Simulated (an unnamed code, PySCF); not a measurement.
Species: C$_{5}$H$_{11}$S, charge 0, multiplicity 2. It need not be the lowest isomer of its formula. 
Structure (B3LYP-D3(BJ)/def2-TZVP (unnamed code) minimum search):
```xyz
17

C     -2.5985     0.1492     0.2034
C     -1.4837    -0.4592     0.9678
C     -0.4413    -1.1812     0.1113
S      0.3912    -0.1571    -1.1440
C      1.1967     1.1160    -0.1198
C      2.2500     0.5905     0.8446
H     -2.4656     0.4268    -0.8324
H     -3.5143     0.4324     0.7030
H     -0.9737     0.3048     1.5761
H     -1.8757    -1.1736     1.7027
H      0.3085    -1.6530     0.7469
H     -0.9163    -1.9729    -0.4705
H      1.6476     1.7877    -0.8521
H      0.4319     1.6900     0.4057
H      1.8112    -0.0648     1.5982
H      2.7312     1.4190     1.3704
H      3.0167     0.0262     0.3129
```
Charge 0, spin multiplicity 2.


Property: enthalpy of formation at 298 K (from the atomisation energy, B3LYP-D3(BJ)/def2-TZVP harmonic zero-point and thermal terms from PySCF, and the atoms' enthalpies of formation in the G2/97 table; no spin-orbit terms, and no core term in the frozen-core levels), in kcal/mol. Correlated levels leave the core frozen unless marked. Open shells are spin-unrestricted. No spin-orbit coupling. No relativistic terms. The coupled-cluster limit lacks core correlation, which all-electron functionals hold. CBS(X,Y): correlation extrapolated as X^-3; Hartree-Fock from the larger set. The bracket is a focal-point correction in the basis named.

```json
[
 {"level": "HF/6-31G", "program": "unnamed code", "enthalpy of formation at 298 K (kcal/mol)": "469.6", "minus last row": "444.8"},
 {"level": "HF/cc-pV(T+d)Z", "program": "unnamed code", "enthalpy of formation at 298 K (kcal/mol)": "408.3", "minus last row": "383.5"},
 {"level": "HF/cc-pV(Q+d)Z", "program": "unnamed code", "enthalpy of formation at 298 K (kcal/mol)": "406.8", "minus last row": "382.0"},
 {"level": "SVWN5/def2-TZVPD", "program": "unnamed code", "enthalpy of formation at 298 K (kcal/mol)": "-186.9", "minus last row": "-211.7"},
 {"level": "PBE/def2-TZVPD", "program": "unnamed code", "enthalpy of formation at 298 K (kcal/mol)": "2.3", "minus last row": "-22.5"},
 {"level": "revPBE/def2-TZVPD", "program": "unnamed code", "enthalpy of formation at 298 K (kcal/mol)": "53.6", "minus last row": "28.8"},
 {"level": "PBE0/STO-3G", "program": "unnamed code", "enthalpy of formation at 298 K (kcal/mol)": "-299.8", "minus last row": "-324.6"},
 {"level": "PBE0-D3(BJ)/def2-TZVP", "program": "unnamed code + dftd3", "enthalpy of formation at 298 K (kcal/mol)": "10.4", "minus last row": "-14.4"},
 {"level": "PBE0-D3(BJ)/def2-TZVPD", "program": "unnamed code + dftd3", "enthalpy of formation at 298 K (kcal/mol)": "10.1", "minus last row": "-14.7"},
 {"level": "r2SCANh/def2-TZVPD", "program": "unnamed code", "enthalpy of formation at 298 K (kcal/mol)": "25.4", "minus last row": "0.6"},
 {"level": "r2SCAN0-D4/def2-TZVPD", "program": "unnamed code + dftd4", "enthalpy of formation at 298 K (kcal/mol)": "30.8", "minus last row": "6.0"},
 {"level": "CAM-B3LYP-D3(BJ)/def2-TZVPD", "program": "unnamed code + dftd3", "enthalpy of formation at 298 K (kcal/mol)": "19.4", "minus last row": "-5.4"},
 {"level": "CAM-B3LYP-D4/def2-TZVPD", "program": "unnamed code + dftd4", "enthalpy of formation at 298 K (kcal/mol)": "19.2", "minus last row": "-5.6"},
 {"level": "LC-wPBE-D3(BJ)/def2-TZVPD", "program": "unnamed code + dftd3", "enthalpy of formation at 298 K (kcal/mol)": "18.4", "minus last row": "-6.4"},
 {"level": "LC-wPBE/def2-TZVPD", "program": "unnamed code", "enthalpy of formation at 298 K (kcal/mol)": "27.4", "minus last row": "2.6"},
 {"level": "wB97X-V/def2-TZVPD", "program": "unnamed code", "enthalpy of formation at 298 K (kcal/mol)": "22.3", "minus last row": "-2.5"},
 {"level": "MP2/6-31G*", "program": "unnamed code", "enthalpy of formation at 298 K (kcal/mol)": "148.6", "minus last row": "123.8"},
 {"level": "SCS-MP2/6-31G", "program": "unnamed code", "enthalpy of formation at 298 K (kcal/mol)": "243.3", "minus last row": "218.5"},
 {"level": "CCSD/cc-pV(D+d)Z", "program": "unnamed code", "enthalpy of formation at 298 K (kcal/mol)": "146.7", "minus last row": "121.9"},
 {"level": "CCSD(T)/cc-pwCVTZ", "program": "unnamed code", "enthalpy of formation at 298 K (kcal/mol)": "59.8", "minus last row": "35.0"},
 {"level": "RI-MP2/CBS(cc-pV(T+d)Z,cc-pV(Q+d)Z)+[CCSD(T)-MP2]/cc-pV(T+d)Z", "program": "unnamed code", "enthalpy of formation at 298 K (kcal/mol)": "24.8", "minus last row": "0.0"}
]
```
